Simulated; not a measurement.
Input for the program: U-CCSD(T)/def2-SVPD on NaCl, a point of a bond scan (R = 4.726 Å).

Input:
```yaml
crystal:
  periodic: [false, false, false]
  atoms:
    - {symbol: Na, position_ang: [-0.00000000, -0.00000000, -1.43463971]}
    - {symbol: Cl, position_ang: [0.00000000, 0.00000000, 3.29123229]}
basis:
  gaussian:
    orbitals: def2-SVPD
correlation: {method: ccsd_t, electrons: outside_noble_gas}
scf: {omitted_lower_state_checks: [cluster_reference]}
magnetization: {spin_polarized: true, initial_magnetization: 0}
```

Predict the final total energy.

-621.3215 hartree (reference determinant -621.1475, T1 diagnostic 0.017).
